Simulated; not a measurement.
The gradient vanishes at this geometry of AlH3, reached from a start meant as AlH3.

```xyz
4

Al    -0.5081    -0.3538     0.6668
H      0.9448    -0.3237     1.3096
H     -0.2906     0.7209    -0.8410
H     -0.1460    -0.0434    -1.1355
```
Charge 0, spin multiplicity 3.

Q: A frequency calculation with B3LYP (VWN5)/def2-TZVP, unrestricted follows. What does it show?

A: Minimum, though no longer a trihydride: two of the hydrogens have paired into an H2 unit bound side-on to AlH. Vibrational wavenumbers (cm⁻¹): 514, 707, 773, 1203, 1850, 2909. At this level the state lies 65.9 kcal/mol above the end found at multiplicity 1. At this point <S²> = 2.00.
